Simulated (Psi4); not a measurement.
# HF (SMILES F): CCSD(T)/6-311G(d,p) (sweep point 6)

Aim: the vertical ionisation energy of HF at CCSD(T)/6-311G** (sweep point 6), from 2 runs. The job is set up through a Python script.

The calculation is run with Psi4 1.11.

**1. The system as given**

HF: 2 atoms, total charge 0, spin state singlet. SMILES: `F`. The coordinates come from a PBE0-D4/def2-TZVP relaxation.

Bond lengths: F1–H2 0.920 Å.

**2. The energy at CCSD(T)/6-311G(d,p) (sweep point 6)**

The input, run.py:

```python
import psi4

psi4.set_memory('1600 MB')
psi4.set_num_threads(1)
psi4.set_output_file('fh.out', False)

mol = psi4.geometry("""
0 1
F     -0.390000     0.144600    -0.196400
H      0.390000    -0.144600     0.196400
symmetry c1
""")

psi4.set_options(dict(basis='6-311G**', puream=True, scf_type='pk', num_frozen_docc=1))

e = psi4.energy("ccsd(t)")
print(f'ccsd(t) energy: {e:.10f} Eh')
for k, v in sorted(psi4.core.scalar_variables().items()):
    print(f'{k:45s} {v:18.10f}')
```

Command:

```
python run.py
```

fh.out:

```text
[...]
  Running in c1 symmetry.
[...]
  Nuclear repulsion =    5.176952311050555
[...]
  Multiplicity = 1
[...]
  Nalpha       = 5
  Nbeta        = 5
[...]
    Number of basis functions: 24
[...]
   @RHF iter   1:  -100.00735642971298   -3.86960e-01   1.37320e-02 ADIIS/DIIS
[...]
   @RHF iter   9:  -100.04618811131732   -1.06581e-12   5.88169e-09 DIIS
[...]
    Orbital Energies [Eh]
    ---------------------
    Doubly Occupied:
       1A    -26.273907     2A     -1.586028     3A     -0.753199
       4A     -0.636859     5A     -0.636859
[...]
  @RHF Final Energy:  -100.04618811131732
   => Energetics <=
    Nuclear Repulsion Energy =              5.1769523110505551
    One-Electron Energy =                -150.6725789038079029
    Two-Electron Energy =                  45.4494384814400405
    Total Energy =                       -100.0461881113173206
[...]
 Multipole Moments:
 ------------------------------------------------------------------------------------
     Multipole            Electronic (a.u.)      Nuclear  (a.u.)        Total (a.u.)
 ------------------------------------------------------------------------------------
 L = 1.  Multiply by 2.5417464519 to convert [e a0] to [Debye]
 Dipole X            :          0.0000000           -0.0000000            0.0000000
 Dipole Y            :          0.0000000            0.0000000            0.0000000
 Dipole Z            :         -0.0659459            0.8627082            0.7967623
 Magnitude           :                                                    0.7967623
[...]
      * MP2 total energy                      = -100.267156818538098
[...]
      * CCSD total energy                     = -100.270142809892064
[...]
      * CCSD(T) total energy                  = -100.273731205428305
```

On the terminal:

```text
ccsd(t) energy: -100.2737312054 Eh
(T) CORRECTION ENERGY                              -0.0035883955
CC D1 DIAGNOSTIC                                    0.0139201198
CC D2 DIAGNOSTIC                                    0.1155301473
CC NEW D1 DIAGNOSTIC                                0.0139201198
CC T1 DIAGNOSTIC                                    0.0060220554
CCSD CORRELATION ENERGY                            -0.2239546986
CCSD DOUBLES ENERGY                                -0.2239546986
CCSD ITERATIONS                                    10.0000000000
CCSD OPPOSITE-SPIN CORRELATION ENERGY              -0.1720724810
CCSD SAME-SPIN CORRELATION ENERGY                  -0.0518822175
CCSD SINGLES ENERGY                                 0.0000000000
CCSD TOTAL ENERGY                                -100.2701428099
CCSD(T) CORRELATION ENERGY                         -0.2275430941
CCSD(T) TOTAL ENERGY                             -100.2737312054
CURRENT CORRELATION ENERGY                         -0.2275430941
CURRENT ENERGY                                   -100.2737312054
CURRENT REFERENCE ENERGY                         -100.0461881113
DD SOLVATION ENERGY                                 0.0000000000
HF KINETIC ENERGY                                 100.0762478423
HF POTENTIAL ENERGY                              -200.1224359536
HF TOTAL ENERGY                                  -100.0461881113
HF VIRIAL RATIO                                     1.9996996317
MP2 CORRELATION ENERGY                             -0.2209687072
MP2 DOUBLES ENERGY                                 -0.2209687072
MP2 OPPOSITE-SPIN CORRELATION ENERGY               -0.1624594576
MP2 SAME-SPIN CORRELATION ENERGY                   -0.0585092496
MP2 SINGLES ENERGY                                 -0.0000000000
MP2 TOTAL ENERGY                                 -100.2671568185
NUCLEAR REPULSION ENERGY                            5.1769523111
ONE-ELECTRON ENERGY                              -150.6725789038
PCM POLARIZATION ENERGY                             0.0000000000
PE ENERGY                                           0.0000000000
SCF ITERATION ENERGY                             -100.0461881113
SCF ITERATIONS                                      9.0000000000
SCF TOTAL ENERGY                                 -100.0461881113
TWO-ELECTRON ENERGY                                45.4494384814
```

Run time: 2.5 s. Hardware: 1 thread of AMD EPYC 9R45 (Zen 5), shared host; peak memory 0.2 GiB.

**3. The doublet cation**

The input, job.py:

```python
import psi4

psi4.set_memory('1600 MB')
psi4.set_num_threads(1)
psi4.set_output_file('fh.out', False)

molecule = psi4.geometry("""
1 2
F     -0.390000     0.144600    -0.196400
H      0.390000    -0.144600     0.196400
symmetry c1
""")

options = {'reference': 'uhf', 'puream': True, 'scf_type': 'pk', 'num_frozen_docc': 1, 'maxiter': 150}
psi4.set_options(options)

e_tot, wfn = psi4.energy("ccsd(t)/6-311G**", return_wfn=True)
print('E =', round(e_tot, 9))
for k, v in sorted(psi4.core.scalar_variables().items()):
    print(f'{k:45s} {v:18.10f}')
```

Command:

```
python job.py
```

fh.out:

```text
[...]
  Running in c1 symmetry.
[...]
  Nuclear repulsion =    5.176952311050555
[...]
  Multiplicity = 2
[...]
  Nalpha       = 5
  Nbeta        = 4
[...]
    Number of basis functions: 24
[...]
   @UHF iter   1:   -99.47088728851392    1.49509e-01   1.58844e-02 ADIIS/DIIS
[...]
   @UHF iter  11:   -99.52285222581904   -1.98952e-13   2.21008e-09 DIIS
[...]
   @S^2 Observed:                7.535183109E-01
[...]
    Orbital Energies [Eh]
    ---------------------
    Alpha Occupied:
       1A    -26.984659     2A     -2.266607     3A     -1.385485
       4A     -1.374556     5A     -1.271133
    Alpha Virtual:
       6A     -0.191545     7A      0.161330     8A      0.647722
       9A      0.703169    10A      0.755249    11A      1.045008
      12A      1.141348    13A      1.160407    14A      1.819153
      15A      2.188699    16A      3.548078    17A      3.548149
      18A      3.815403    19A      3.892812    20A      4.560877
      21A      5.929842    22A      6.022399    23A      6.533950
      24A     67.948746
[...]
  @UHF Final Energy:   -99.52285222581904
   => Energetics <=
    Nuclear Repulsion Energy =              5.1769523110505551
    One-Electron Energy =                -144.5750631066713936
    Two-Electron Energy =                  39.8752585698018152
    Total Energy =                        -99.5228522258190367
  UHF NO Occupations:
  HONO-2 :    3  A 1.9996259
  HONO-1 :    4  A 1.9987627
[...]
 Multipole Moments:
 ------------------------------------------------------------------------------------
     Multipole            Electronic (a.u.)      Nuclear  (a.u.)        Total (a.u.)
 ------------------------------------------------------------------------------------
 L = 1.  Multiply by 2.5417464519 to convert [e a0] to [Debye]
 Dipole X            :          0.0000000           -0.0000000            0.0000000
 Dipole Y            :          0.0000000            0.0000000            0.0000000
 Dipole Z            :          0.1087918            0.8627082            0.9715000
 Magnitude           :                                                    0.9715000
[...]
      * MP2 total energy                      =  -99.686346976117434
[...]
      * CCSD total energy                     =  -99.698070851892680
[...]
      * CCSD(T) total energy                     =  -99.700298668635270
```

Run time: 2.8 s. Hardware: 1 thread of AMD EPYC 9R45 (Zen 5), shared host; peak memory 0.2 GiB.

**4. What came out**

At CCSD(T)/6-311G** (sweep point 6), 1 core orbital frozen:

| quantity | value |
| --- | --- |
| singlet HF: total energy | -100.27373 Eh |
| singlet HF: HOMO energy (Hartree–Fock orbitals) | -17.33 eV |
| singlet HF: LUMO energy (Hartree–Fock orbitals) | 4.00 eV |
| singlet HF: HOMO–LUMO gap (Hartree–Fock orbitals) | 21.33 eV |
| singlet HF: correlation energy (1 core orbital frozen) | -227.5 mEh |
| singlet HF: (T) correction | -3.59 mEh |
| singlet HF: T1 diagnostic | 0.006 |
| doublet cation: total energy | -99.70030 Eh |
| doublet cation: HOMO energy (Hartree–Fock orbitals) (highest over α and β) | -33.05 eV |
| doublet cation: LUMO energy (Hartree–Fock orbitals) (lowest over α and β) | -11.67 eV |
| doublet cation: correlation energy (1 core orbital frozen) | -177.4 mEh |
| doublet cation: (T) correction | -2.23 mEh |
| doublet cation: ⟨S²⟩ of the reference determinant | 0.754 |
| doublet cation: T1 diagnostic | 0.008 |
| vertical ionisation energy (to the doublet cation) | 15.604 eV |

What this shows: The vertical ionisation energy comes to 15.60 eV (1506 kJ/mol). The triples (singlet HF) make up 1.6 % of the correlation energy. The triples (doublet cation) make up 1.3 % of the correlation energy.
